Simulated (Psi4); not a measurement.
**C2H2F2 (vinylidene fluoride) at MP2/jun-cc-pVDZ (density fitting, density fitting for correlation, sweep point 2)**

Aim: the energy change on altering one bond length of C2H2F2 (vinylidene fluoride) at MP2/jun-cc-pVDZ (density fitting, density fitting for correlation, sweep point 2), from 2 runs. 

The results are computed with Psi4 1.11.

## (1) Starting point

The species is C2H2F2 (6 atoms), meant as a singlet with charge 0. As SMILES, `C=C(F)F`. The coordinates come from a PBE0-D4/def2-TZVP relaxation.

Bond lengths: C1–C2 1.315 Å, C2–F3 1.313 Å, C2–F4 1.313 Å, C1–H5 1.079 Å, C1–H6 1.079 Å. Angles: C1–C2–F3 125.2°, C1–C2–F4 125.2°, F3–C2–F4 109.6°, C2–C1–H5 119.7°, C2–C1–H6 119.7°, H5–C1–H6 120.6°.

## (2) The energy at MP2/jun-cc-pVDZ (density fitting, density fitting for correlation, sweep point 2)

job.in

```
memory 1600 mb

molecule mol {
  C     -0.115900     0.471000    -0.544400
  C      0.105000    -0.394600     0.420100
  F     -0.454900    -0.363600     1.607600
  F      0.919200    -1.422100     0.343000
  H      0.394200     0.360600    -1.488400
  H     -0.805600     1.284800    -0.384200
  symmetry c1
}

set {
  puream true
  scf_type df
  num_frozen_docc 4
}

e, wfn = energy('mp2/jun-cc-pVDZ', return_wfn=True)
```

On the command line:

```console
psi4 -i job.in -o job.out -n 1
```

job.out, shortened:

```text
[...]
  Running in c1 symmetry.
[...]
  Nuclear repulsion =  118.253191627133290
[...]
  Multiplicity = 1
[...]
  Nalpha       = 16
  Nbeta        = 16
[...]
    Number of basis functions: 82
[...]
   @DF-RHF iter   1:  -275.66562227317684   -5.56591e-01   5.54556e-03 ADIIS/DIIS
[...]
   @DF-RHF iter  11:  -275.76732432499762   -3.09797e-11   8.55257e-09 DIIS
[...]
    Orbital Energies [Eh]
    ---------------------
    Doubly Occupied:
       1A    -26.360705     2A    -26.360679     3A    -11.436457
       4A    -11.255591     5A     -1.719676     6A     -1.652232
       7A     -1.079128     8A     -0.895194     9A     -0.811680
      10A     -0.769920    11A     -0.757907    12A     -0.694621
      13A     -0.671775    14A     -0.641706    15A     -0.600478
      16A     -0.396109
[...]
  @DF-RHF Final Energy:  -275.76732432499762
   => Energetics <=
    Nuclear Repulsion Energy =            118.2531916271332904
    One-Electron Energy =                -615.8333127210006523
    Two-Electron Energy =                 221.8127967688697311
    Total Energy =                       -275.7673243249976167
[...]
 Multipole Moments:
 ------------------------------------------------------------------------------------
     Multipole            Electronic (a.u.)      Nuclear  (a.u.)        Total (a.u.)
 ------------------------------------------------------------------------------------
 L = 1.  Multiply by 2.5417464519 to convert [e a0] to [Debye]
 Dipole X            :          0.7153736           -0.8221528           -0.1067792
 Dipole Y            :         -2.8029759            3.2212958            0.4183199
 Dipole Z            :          3.1232681           -3.5894198           -0.4661517
 Magnitude           :                                                    0.6353666
[...]
```

Wall time 2 s (1 thread of Intel Xeon 6975P-C (Granite Rapids), shared host); peak memory 0.22 GiB.

## (3) The distorted shape

input.inp

```
memory 1.6 GB

molecule m {
  C     -0.292623     1.163493    -1.316014
  C      0.105000    -0.394600     0.420100
  F     -0.454900    -0.363600     1.607600
  F      0.919200    -1.422100     0.343000
  H      0.217477     1.053093    -2.260014
  H     -0.982323     1.977293    -1.155814
  symmetry c1
}

set {
  basis jun-cc-pVDZ
  reference rhf
  puream true
  scf_type df
  num_frozen_docc 4
}

energy("mp2")
```

On the command line:

```console
psi4 -i input.inp -o input.out -n 1
```

input.out, shortened:

```text
[...]
  Running in c1 symmetry.
[...]
  Nuclear repulsion =  101.980824269287567
[...]
  Multiplicity = 1
[...]
  Nalpha       = 16
  Nbeta        = 16
[...]
    Number of basis functions: 82
[...]
   @DF-RHF iter   1:  -275.12447713951553   -8.60351e-01   8.54346e-03 ADIIS/DIIS
[...]
   @DF-RHF iter  18:  -275.48453455891519   -2.06285e-10   5.31976e-09 DIIS
[...]
    Orbital Energies [Eh]
    ---------------------
    Doubly Occupied:
       1A    -26.427520     2A    -26.427495     3A    -11.536484
       4A    -11.282094     5A     -1.781259     6A     -1.711511
       7A     -0.998077     8A     -0.866883     9A     -0.861438
      10A     -0.823498    11A     -0.809020    12A     -0.736549
      13A     -0.725929    14A     -0.581947    15A     -0.524359
      16A     -0.297100
[...]
  @DF-RHF Final Energy:  -275.48453455891519
   => Energetics <=
    Nuclear Repulsion Energy =            101.9808242692875666
    One-Electron Energy =                -582.1483901746418042
    Two-Electron Energy =                 204.6830313464390656
    Total Energy =                       -275.4845345589151862
[...]
 Multipole Moments:
 ------------------------------------------------------------------------------------
     Multipole            Electronic (a.u.)      Nuclear  (a.u.)        Total (a.u.)
 ------------------------------------------------------------------------------------
 L = 1.  Multiply by 2.5417464519 to convert [e a0] to [Debye]
 Dipole X            :          1.2354172           -1.1539530            0.0814642
 Dipole Y            :         -4.8413865            4.5214624           -0.3199240
 Dipole Z            :          5.3944558           -5.0381373            0.3563185
 Magnitude           :                                                    0.4857475
[...]
```

It took 2 s on 1 thread of Intel Xeon 6975P-C (Granite Rapids), shared host; peak memory 0.22 GiB.

## (4) Results

At MP2/jun-cc-pVDZ (density fitting, density fitting for correlation, sweep point 2), 4 core orbitals frozen:

```
                                                         quantity          value
                                        first shape: total energy  -276.40694 Eh
                 first shape: HOMO energy (Hartree–Fock orbitals)      -10.78 eV
                 first shape: LUMO energy (Hartree–Fock orbitals)        1.77 eV
               first shape: HOMO–LUMO gap (Hartree–Fock orbitals)       12.55 eV
         first shape: correlation energy (4 core orbitals frozen)     -639.6 mEh
                                    distorted shape: total energy  -276.11443 Eh
             distorted shape: HOMO energy (Hartree–Fock orbitals)       -8.08 eV
             distorted shape: LUMO energy (Hartree–Fock orbitals)        1.18 eV
           distorted shape: HOMO–LUMO gap (Hartree–Fock orbitals)        9.26 eV
     distorted shape: correlation energy (4 core orbitals frozen)     -629.9 mEh
energy change with the C1–C2 bond stretched from 1.315 to 2.366 Å       7.960 eV
```

What this shows: With the C1–C2 bond stretched from 1.315 to 2.366 Å the energy rises by 7.96 eV (768 kJ/mol). The first shape isn't relaxed at this level, so the change isn't measured from a minimum. A restricted reference can't describe the breaking bond well at this length.
